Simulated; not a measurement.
Input file:

```yaml
crystal:
  periodic: [false, false, false]
  atoms:
    - {symbol: Si, position_ang: [0.000000, 0.000000, 0.701050]}
    - {symbol: N, position_ang: [0.000000, 0.000000, -1.604950]}
    - {symbol: H, position_ang: [0.000000, 1.301958, 1.384355]}
    - {symbol: H, position_ang: [0.000000, -1.301958, 1.384355]}
basis:
  gaussian: {orbitals: cc-pVDZ}
magnetization: {spin_polarized: false, initial_magnetization: 3}
correlation: {method: ccsd_t, frozen_orbitals: {Si: 9}}
scf: {lower_state_search: full}
```

```sh
$ dft run in.yaml --threads 1 --pin off --events-out ev --progress --plain --max-ram 2393MiB
```

**Question.** One thing in this input was set wrong on purpose, beside settings that are merely unusual. What is the gravest fault, and what does the program do?

**Answer.** Wrong frozen-orbital counts. How the run ends: refused.
```
Error: "frozen_orbitals" has no count for N
```

Cost: the CCSD(T)/cc-pVDZ run behind this (4 atoms in its input) lasted 0.03 s of wall time on one thread of Intel Xeon 6975P-C. The host was shared, and the program was a development build.
